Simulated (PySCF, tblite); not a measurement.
# CHClF₂: metal-cation adducts, part 2 of 4

tblite 0.8.0 and PySCF 2.14.0. Atoms count from 0.

## 14. Vibrational analysis with GFN2-xTB

The job: settings as JSON, then the geometry in Å.

```
{"job": {"kind": "ir", "xc": "GFN2-xTB", "basis": "xTB"}, "charge": 1, "multiplicity": 1}
F     -1.625948     0.444898     0.217047
C     -0.383424     0.013077     0.095910
F     -0.351610    -0.623002    -1.120826
Cl     0.687658     1.381362    -0.083485
H     -0.106959    -0.680872     0.904100
Li    -0.245263     0.922601    -2.210837
```

Standard output:

```text
mode    cm-1     km/mol
  1      69.6     66.20
  2     202.9     57.19
  3     325.4     97.12
  4     354.4     18.56
  5     396.4     44.59
  6     537.8     19.80
  7     706.9     35.44
  8     915.6    205.66
  9    1094.5    190.52
 10    1119.6     24.19
 11    1171.6     12.76
 12    2876.8      7.78
ZPE 58.445  H(298)-E 75.805  G(298)-E -18.035 kJ/mol  S 314.74 J/(mol K)
```

The strongest bands and the atoms that carry them (share of the mass-weighted mode):

| cm⁻¹ | km/mol | atoms |
| --- | --- | --- |
| 70 | 66.2 | Li5 64 %, F0 21 %, F2 12 % |
| 203 | 57.2 | Li5 72 %, Cl3 14 %, F2 12 % |
| 325 | 97.1 | Li5 74 %, F2 11 % |
| 396 | 44.6 | F2 42 %, Cl3 40 %, F0 14 % |
| 707 | 35.4 | C1 71 %, Cl3 13 %, H4 11 % |
| 916 | 205.7 | C1 61 %, F2 35 % |
| 1094 | 190.5 | C1 52 %, F0 37 %, H4 11 % |
| 1120 | 24.2 | H4 85 %, C1 11 % |

## 15. Optimising the geometry at PBE0-D3(BJ)/def2-SVP

This step treats CHClF2Li+, `FC(F)Cl.[Li+]`.

Settings changed since step 14:

```diff
@@ -1,2 +1,2 @@
-{"job": {"kind": "ir", "xc": "GFN2-xTB", "basis": "xTB"}, "charge": 1, "multiplicity": 1}
+{"job": {"xc": "PBE0", "basis": "def2-SVP", "d3": "d3bj", "grid": 1, "kind": "geom"}, "charge": 1, "multiplicity": 1}
 F     -1.625948     0.444898     0.217047
```

Standard output:

```text
step   0  E = -705.16965959  max force = 0.022274
step   1  E = -705.17323233  max force = 0.007627
step   2  E = -705.17465637  max force = 0.009847
step   3  E = -705.17521719  max force = 0.001899
step   4  E = -705.17500906  max force = 0.002235
step   5  E = -705.17525954  max force = 0.001151
step   6  E = -705.17523703  max force = 0.000285
step   7  E = -705.17526203  max force = 0.000270
optimisation converged
```

Wall time 12 s (1 thread of Arm Neoverse V1, shared host).

Step by step: (the energy doesn't fall at every step)

| step | energy from step 0 (eV) | largest force component (eV/Å) |
| --- | --- | --- |
| 0 | 0.0000 | 1.1454 |
| 1 | -0.0972 | 0.3922 |
| 2 | -0.1360 | 0.5064 |
| 3 | -0.1512 | 0.0977 |
| 4 | -0.1456 | 0.1149 |
| 5 | -0.1524 | 0.0592 |
| 6 | -0.1518 | 0.0147 |
| 7 | -0.1525 | 0.0139 |

Distances of close pairs at the start and the end, largest changes first:

| bond | before (Å) | after (Å) | change (Å) |
| --- | --- | --- | --- |
| C1–Li5 | 2.483 | 2.731 | +0.248 |
| Cl3–Li5 | 2.368 | 2.493 | +0.125 |
| C1–Cl3 | 1.747 | 1.789 | +0.042 |
| F2–Li5 | 1.894 | 1.922 | +0.028 |
| F0–C1 | 1.321 | 1.293 | -0.028 |
| C1–F2 | 1.373 | 1.385 | +0.012 |
| C1–H4 | 1.101 | 1.100 | -0.001 |

The final coordinates are the input of the step that follows.

| at the end point | value |
| --- | --- |
| point group (found at 0.08 Å tolerance) | C1 |
| rotational constants (GHz, main isotopes) | 6.035, 4.551, 2.887 |

## 16. Harmonic vibrations (CHClF₂Li+): PBE0-D3(BJ)/def2-SVP

The job: settings as JSON, then the geometry in Å.

```
{"job": {"xc": "PBE0", "basis": "def2-SVP", "d3": "d3bj", "grid": 2, "kind": "hessian"}, "charge": 1, "multiplicity": 1}
F     -1.445789     0.183114     0.825322
C     -0.370402    -0.005021     0.132196
F     -0.743067    -0.409220    -1.139414
Cl     0.503151     1.533286    -0.136462
H      0.303616    -0.757700     0.566014
Li    -0.265026     0.932048    -2.430768
```

Standard output:

```text
coarse grid: 6576 points
cycle   1  E = -704.9996538191  dE =  8.265e-01  |g| = 7.401e-01  |ddm| = 2.324e+00
cycle   2  E = -704.8775797937  dE =  1.221e-01  |g| = 1.130e+00  |ddm| = 1.241e+00
cycle   3  E = -705.1080702703  dE = -2.305e-01  |g| = 3.213e-02  |ddm| = 7.559e-01
cycle   4  E = -705.1081648454  dE = -9.458e-05  |g| = 2.161e-02  |ddm| = 3.514e-02
cycle   5  E = -705.1082426740  dE = -7.783e-05  |g| = 5.782e-03  |ddm| = 2.013e-02
cycle   6  E = -705.1082491969  dE = -6.523e-06  |g| = 9.888e-04  |ddm| = 5.140e-03
final grid: 62384 points
cycle   7  E = -705.1751124060  dE = -1.635e-04  |g| = 5.388e-03  |ddm| = 2.351e-02
cycle   8  E = -705.1751119755  dE =  4.305e-07  |g| = 5.569e-03  |ddm| = 7.452e-03
cycle   9  E = -705.1751177346  dE = -5.759e-06  |g| = 1.161e-03  |ddm| = 4.457e-03
cycle  10  E = -705.1751179639  dE = -2.293e-07  |g| = 1.770e-04  |ddm| = 8.631e-04
cycle  11  E = -705.1751179693  dE = -5.409e-09  |g| = 7.100e-05  |ddm| = 1.926e-04
cycle  12  E = -705.1751179703  dE = -9.516e-10  |g| = 2.392e-05  |ddm| = 7.796e-05
cycle  13  E = -705.1751179704  dE = -1.169e-10  |g| = 3.315e-06  |ddm| = 2.252e-05
cycle  14  E = -705.1751179704  dE =  2.046e-12  |g| = 1.596e-06  |ddm| = 3.697e-06
converged SCF energy = -705.1751179704

mode    cm-1
  1      99.8
  2     190.5
  3     360.8
  4     381.4
  5     444.9
  6     600.5
  7     787.6
  8    1013.5
  9    1284.3
 10    1290.5
 11    1394.1
 12    3194.2
ZPE 66.047  H(298)-E 82.695  G(298)-E -10.261 kJ/mol  S 311.78 J/(mol K)
```

It took 33 s on 1 thread of Arm Neoverse V1, shared host; peak memory 1.1 GiB.

Zero-point energy 66.05 kJ/mol (xTB gave 58.45).

## 17. Single point (CHClF₂Li+): wB97X-D3(BJ)/def2-TZVP

Geometry: PBE0-D3(BJ)/def2-SVP.

The job: settings as JSON, then the geometry in Å.

```
{"job": {"kind": "sp", "xc": "wB97X", "basis": "def2-TZVP", "d3": "d3bj", "grid": 2}, "charge": 1, "multiplicity": 1}
F     -1.445789     0.183114     0.825322
C     -0.370402    -0.005021     0.132196
F     -0.743067    -0.409220    -1.139414
Cl     0.503151     1.533286    -0.136462
H      0.303616    -0.757700     0.566014
Li    -0.265026     0.932048    -2.430768
```

Standard output:

```text
coarse grid: 6576 points
cycle   1  E = -705.9093974773  dE =  9.357e-01  |g| = 8.778e-01  |ddm| = 1.740e+00
cycle   2  E = -705.9082378293  dE =  1.160e-03  |g| = 1.010e+00  |ddm| = 8.809e-01
cycle   3  E = -706.0690704926  dE = -1.608e-01  |g| = 6.068e-02  |ddm| = 4.000e-01
cycle   4  E = -706.0697496341  dE = -6.791e-04  |g| = 3.057e-02  |ddm| = 5.126e-02
cycle   5  E = -706.0699402807  dE = -1.906e-04  |g| = 6.711e-03  |ddm| = 2.382e-02
cycle   6  E = -706.0699555159  dE = -1.524e-05  |g| = 1.758e-03  |ddm| = 7.775e-03
cycle   7  E = -706.0699572381  dE = -1.722e-06  |g| = 7.679e-04  |ddm| = 3.125e-03
final grid: 62384 points
cycle   8  E = -706.0662209336  dE = -2.894e-04  |g| = 8.736e-03  |ddm| = 2.832e-02
cycle   9  E = -706.0662250674  dE = -4.134e-06  |g| = 6.244e-03  |ddm| = 5.478e-03
cycle  10  E = -706.0662294980  dE = -4.431e-06  |g| = 1.438e-03  |ddm| = 2.612e-03
cycle  11  E = -706.0662298041  dE = -3.061e-07  |g| = 2.764e-04  |ddm| = 7.282e-04
cycle  12  E = -706.0662298240  dE = -1.983e-08  |g| = 6.142e-05  |ddm| = 2.371e-04
cycle  13  E = -706.0662298255  dE = -1.544e-09  |g| = 2.727e-05  |ddm| = 8.126e-05
converged SCF energy = -706.0662298255
```

It took 3.9 s on 1 thread of Arm Neoverse V1, shared host; peak memory 0.6 GiB.

## 18. Optimising the geometry with GFN2-xTB

This step treats CHClF2Li+, `FC(F)Cl.[Li+]`.

The job: settings as JSON, then the geometry in Å.

```
{"job": {"kind": "relax", "xc": "GFN2-xTB", "basis": "xTB"}, "charge": 1, "multiplicity": 1}
F     -0.904100     0.505600    -0.851200
C     -0.095200    -0.060800    -0.015000
F      0.474700    -1.136500    -0.579000
Cl     1.185700     1.084100     0.449300
H     -0.628700    -0.382100     0.927300
Li     2.821100     2.756200     0.989400
```

Standard output:

```text
step      E/eV     max force
  0    -449.63590    1.674
  1    -449.67783    0.531
  2    -449.68921    0.514
  3    -449.70412    0.466
  4    -449.71860    0.573
  5    -449.73198    0.508
  6    -449.74380    0.563
  7    -449.75704    0.378
  8    -449.76292    0.268
  9    -449.76576    0.185
 10    -449.76674    0.112
 11    -449.76731    0.107
 12    -449.76814    0.097
 13    -449.76895    0.134
 14    -449.77018    0.147
 15    -449.77225    0.195
 16    -449.77577    0.269
 17    -449.78067    0.312
 18    -449.78709    0.302
 19    -449.79703    0.381
 20    -449.81610    0.571
 21    -449.84389    0.712
 22    -449.87959    0.763
 23    -449.91099    0.677
 24    -449.95256    0.752
 25    -449.97713    0.919
 26    -450.02418    0.823
 27    -450.05233    0.649
 28    -450.06999    0.549
 29    -450.08616    0.234
 30    -450.08858    0.162
 31    -450.08990    0.097
 32    -450.09038    0.061
 33    -450.09070    0.037
 34    -450.09083    0.018
 35    -450.09084    0.008
 36    -450.09907    0.091
 37    -450.09928    0.058
 38    -450.09950    0.055
 39    -450.09965    0.058
 40    -450.10002    0.092
 41    -450.10046    0.113
 42    -450.10128    0.124
 43    -450.10270    0.180
 44    -450.10501    0.230
 45    -450.10807    0.269
 46    -450.11262    0.212
 47    -450.11505    0.120
 48    -450.11629    0.098
 49    -450.11712    0.082
 50    -450.11753    0.075
 51    -450.11783    0.055
 52    -450.11801    0.030
 53    -450.11809    0.025
 54    -450.11812    0.022
 55    -450.11815    0.021
 56    -450.11821    0.032
 57    -450.11827    0.030
 58    -450.11831    0.016
 59    -450.11832    0.010
 60    -450.11833    0.007
```

Step by step: (not every step is listed)

| step | energy from step 0 (eV) | largest force (eV/Å) |
| --- | --- | --- |
| 0 | 0.0000 | 1.6739 |
| 1 | -0.0419 | 0.5309 |
| 2 | -0.0533 | 0.5139 |
| 3 | -0.0682 | 0.4658 |
| 4 | -0.0827 | 0.5728 |
| 5 | -0.0961 | 0.5081 |
| 6 | -0.1079 | 0.5630 |
| 7 | -0.1211 | 0.3780 |
| 8 | -0.1270 | 0.2682 |
| 12 | -0.1322 | 0.0974 |
| 16 | -0.1399 | 0.2687 |
| 20 | -0.1802 | 0.5707 |
| 24 | -0.3167 | 0.7521 |
| 28 | -0.4341 | 0.5494 |
| 32 | -0.4545 | 0.0606 |
| 36 | -0.4632 | 0.0907 |
| 40 | -0.4641 | 0.0918 |
| 44 | -0.4691 | 0.2296 |
| 48 | -0.4804 | 0.0980 |
| 52 | -0.4821 | 0.0303 |
| 55 | -0.4823 | 0.0215 |
| 56 | -0.4823 | 0.0319 |
| 57 | -0.4824 | 0.0300 |
| 58 | -0.4824 | 0.0158 |
| 59 | -0.4824 | 0.0104 |
| 60 | -0.4824 | 0.0071 |

Distances of close pairs at the start and the end, largest changes first:

| bond | before (Å) | after (Å) | change (Å) |
| --- | --- | --- | --- |
| F0–Li5 | 4.725 | 1.895 | -2.830 |
| C1–Li5 | 4.177 | 2.483 | -1.695 |
| F0–C1 | 1.294 | 1.373 | +0.080 |
| Cl3–Li5 | 2.400 | 2.364 | -0.037 |
| C1–Cl3 | 1.780 | 1.747 | -0.033 |
| C1–H4 | 1.130 | 1.100 | -0.029 |
| C1–F2 | 1.342 | 1.321 | -0.021 |

The final coordinates are the input of the step that follows.

## 19. Vibrational analysis with GFN2-xTB

The job: settings as JSON, then the geometry in Å.

```
{"job": {"kind": "ir", "xc": "GFN2-xTB", "basis": "xTB"}, "charge": 1, "multiplicity": 1}
F     -0.046714     1.070999    -0.710144
C      0.133541     0.087621     0.231614
F      1.003439    -0.744373    -0.312100
Cl     0.879288     0.895511     1.588779
H     -0.821820    -0.406766     0.463230
Li     1.547661     2.037396    -0.370106
```

Standard output:

```text
mode    cm-1     km/mol
  1      69.2     66.16
  2     204.0     56.73
  3     325.7     97.61
  4     354.5     18.61
  5     396.4     44.57
  6     537.5     19.76
  7     707.2     35.62
  8     915.1    205.28
  9    1095.0    190.32
 10    1119.5     24.32
 11    1171.4     12.85
 12    2878.5      7.54
ZPE 58.462  H(298)-E 75.818  G(298)-E -18.010 kJ/mol  S 314.70 J/(mol K)
```

The strongest bands and the atoms that carry them (share of the mass-weighted mode):

| cm⁻¹ | km/mol | atoms |
| --- | --- | --- |
| 69 | 66.2 | Li5 64 %, F2 21 %, F0 12 % |
| 204 | 56.7 | Li5 72 %, Cl3 14 %, F0 13 % |
| 326 | 97.6 | Li5 74 %, F0 11 % |
| 396 | 44.6 | F0 42 %, Cl3 40 %, F2 14 % |
| 707 | 35.6 | C1 71 %, Cl3 13 %, H4 11 % |
| 915 | 205.3 | C1 61 %, F0 35 % |
| 1095 | 190.3 | C1 52 %, F2 37 %, H4 11 % |
| 1120 | 24.3 | H4 85 %, C1 11 % |

## 20. Relaxing the molecule at PBE0-D3(BJ)/def2-SVP

This step treats CHClF2Li+, `FC(F)Cl.[Li+]`.

Settings changed since step 19:

```diff
@@ -1,2 +1,2 @@
-{"job": {"kind": "ir", "xc": "GFN2-xTB", "basis": "xTB"}, "charge": 1, "multiplicity": 1}
+{"job": {"xc": "PBE0", "basis": "def2-SVP", "d3": "d3bj", "grid": 1, "kind": "geom"}, "charge": 1, "multiplicity": 1}
 F     -0.046714     1.070999    -0.710144
```

Standard output:

```text
step   0  E = -705.16970466  max force = 0.017027
step   1  E = -705.17336930  max force = 0.006176
step   2  E = -705.17469841  max force = 0.004614
step   3  E = -705.17507732  max force = 0.001779
step   4  E = -705.17516512  max force = 0.001145
step   5  E = -705.17518712  max force = 0.000539
step   6  E = -705.17520275  max force = 0.002523
step   7  E = -705.17526745  max force = 0.001013
step   8  E = -705.17526407  max force = 0.000194
step   9  E = -705.17526353  max force = 0.000096
optimisation converged
```

It took 15 s on 1 thread of Arm Neoverse V1, shared host.

Relaxation path:

| step | energy from step 0 (eV) | largest force component (eV/Å) |
| --- | --- | --- |
| 0 | 0.0000 | 0.8756 |
| 1 | -0.0997 | 0.3176 |
| 2 | -0.1359 | 0.2373 |
| 3 | -0.1462 | 0.0915 |
| 4 | -0.1486 | 0.0589 |
| 5 | -0.1492 | 0.0277 |
| 6 | -0.1496 | 0.1297 |
| 7 | -0.1514 | 0.0521 |
| 8 | -0.1513 | 0.0100 |
| 9 | -0.1513 | 0.0049 |

Distances of close pairs at the start and the end, largest changes first:

| bond | before (Å) | after (Å) | change (Å) |
| --- | --- | --- | --- |
| C1–Li5 | 2.483 | 2.731 | +0.248 |
| Cl3–Li5 | 2.364 | 2.497 | +0.133 |
| C1–Cl3 | 1.747 | 1.789 | +0.042 |
| C1–F2 | 1.321 | 1.294 | -0.027 |
| F0–Li5 | 1.895 | 1.919 | +0.024 |
| F0–C1 | 1.373 | 1.385 | +0.012 |
| C1–H4 | 1.100 | 1.100 | -0.001 |

The end geometry stands in the next job.

| at the end point | value |
| --- | --- |
| point group (found at 0.08 Å tolerance) | C1 |
| rotational constants (GHz, main isotopes) | 6.029, 4.548, 2.898 |

## 21. Harmonic vibrations (CHClF₂Li+): PBE0-D3(BJ)/def2-SVP

The job: settings as JSON, then the geometry in Å.

```
{"job": {"xc": "PBE0", "basis": "def2-SVP", "d3": "d3bj", "grid": 2, "kind": "hessian"}, "charge": 1, "multiplicity": 1}
F      0.319597     0.771592    -0.896711
C      0.148361     0.037592     0.265345
F      0.734286    -1.105546     0.108922
Cl     0.966703     1.015693     1.519746
H     -0.926274    -0.046901     0.482767
Li     1.470175     2.274106    -0.576955
```

Standard output:

```text
coarse grid: 6576 points
cycle   1  E = -705.0009542102  dE =  8.263e-01  |g| = 7.407e-01  |ddm| = 2.324e+00
cycle   2  E = -704.8787327034  dE =  1.222e-01  |g| = 1.130e+00  |ddm| = 1.242e+00
cycle   3  E = -705.1095494208  dE = -2.308e-01  |g| = 3.229e-02  |ddm| = 7.568e-01
cycle   4  E = -705.1096435982  dE = -9.418e-05  |g| = 2.190e-02  |ddm| = 3.538e-02
cycle   5  E = -705.1097233743  dE = -7.978e-05  |g| = 5.815e-03  |ddm| = 2.024e-02
cycle   6  E = -705.1097299123  dE = -6.538e-06  |g| = 9.965e-04  |ddm| = 5.104e-03
final grid: 62384 points
cycle   7  E = -705.1751201990  dE = -1.458e-04  |g| = 5.151e-03  |ddm| = 2.504e-02
cycle   8  E = -705.1751210305  dE = -8.315e-07  |g| = 4.623e-03  |ddm| = 6.663e-03
cycle   9  E = -705.1751246988  dE = -3.668e-06  |g| = 1.376e-03  |ddm| = 3.846e-03
cycle  10  E = -705.1751250151  dE = -3.163e-07  |g| = 1.362e-04  |ddm| = 9.359e-04
cycle  11  E = -705.1751250185  dE = -3.391e-09  |g| = 5.237e-05  |ddm| = 1.645e-04
cycle  12  E = -705.1751250190  dE = -4.475e-10  |g| = 2.451e-05  |ddm| = 5.327e-05
cycle  13  E = -705.1751250191  dE = -1.081e-10  |g| = 2.271e-06  |ddm| = 1.977e-05
cycle  14  E = -705.1751250191  dE = -6.821e-13  |g| = 1.207e-06  |ddm| = 2.935e-06
converged SCF energy = -705.1751250191

mode    cm-1
  1      98.8
  2     189.1
  3     362.5
  4     381.9
  5     446.1
  6     600.3
  7     788.0
  8    1014.6
  9    1282.4
 10    1289.2
 11    1392.6
 12    3193.8
ZPE 66.030  H(298)-E 82.681  G(298)-E -10.284 kJ/mol  S 311.81 J/(mol K)
```

It took 33 s on 1 thread of Arm Neoverse V1, shared host; peak memory 1.1 GiB.

Zero-point energy 66.03 kJ/mol (xTB gave 58.46).

## 22. Single point (CHClF₂Li+): wB97X-D3(BJ)/def2-TZVP

Geometry: PBE0-D3(BJ)/def2-SVP.

The job: settings as JSON, then the geometry in Å.

```
{"job": {"kind": "sp", "xc": "wB97X", "basis": "def2-TZVP", "d3": "d3bj", "grid": 2}, "charge": 1, "multiplicity": 1}
F      0.319597     0.771592    -0.896711
C      0.148361     0.037592     0.265345
F      0.734286    -1.105546     0.108922
Cl     0.966703     1.015693     1.519746
H     -0.926274    -0.046901     0.482767
Li     1.470175     2.274106    -0.576955
```

Standard output:

```text
coarse grid: 6576 points
cycle   1  E = -705.9099083129  dE =  9.354e-01  |g| = 8.781e-01  |ddm| = 1.739e+00
cycle   2  E = -705.9088163521  dE =  1.092e-03  |g| = 1.010e+00  |ddm| = 8.810e-01
cycle   3  E = -706.0696868130  dE = -1.609e-01  |g| = 6.070e-02  |ddm| = 4.001e-01
cycle   4  E = -706.0703661930  dE = -6.794e-04  |g| = 3.062e-02  |ddm| = 5.128e-02
cycle   5  E = -706.0705572907  dE = -1.911e-04  |g| = 6.722e-03  |ddm| = 2.383e-02
cycle   6  E = -706.0705725441  dE = -1.525e-05  |g| = 1.782e-03  |ddm| = 7.779e-03
cycle   7  E = -706.0705742700  dE = -1.726e-06  |g| = 8.034e-04  |ddm| = 3.120e-03
final grid: 62384 points
cycle   8  E = -706.0662340516  dE = -2.403e-04  |g| = 8.516e-03  |ddm| = 3.263e-02
cycle   9  E = -706.0662375609  dE = -3.509e-06  |g| = 6.212e-03  |ddm| = 5.588e-03
cycle  10  E = -706.0662419645  dE = -4.404e-06  |g| = 1.367e-03  |ddm| = 2.613e-03
cycle  11  E = -706.0662422375  dE = -2.731e-07  |g| = 2.551e-04  |ddm| = 6.796e-04
cycle  12  E = -706.0662422538  dE = -1.625e-08  |g| = 5.714e-05  |ddm| = 2.142e-04
cycle  13  E = -706.0662422550  dE = -1.192e-09  |g| = 3.055e-05  |ddm| = 6.978e-05
converged SCF energy = -706.0662422550
```

It took 4.1 s on 1 thread of Arm Neoverse V1, shared host; peak memory 0.59 GiB.

(Continued in part 3 of 4.)
